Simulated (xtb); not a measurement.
xtb input:

```bash
xtb mol.xyz --gfn 1 --sp --chrg 1 --uhf 0
```
mol.xyz:
```
4

C     -0.00000000    -0.00000000    -0.59802389
N      0.00000000     0.00000000     0.53145448
H     -0.00000000    -0.00000000    -1.67932452
H      0.00000000     0.00000000     1.54728651
```

### Question
Predict the final energy.

### Answer
-5.80658 Eh (GFN1-xTB).
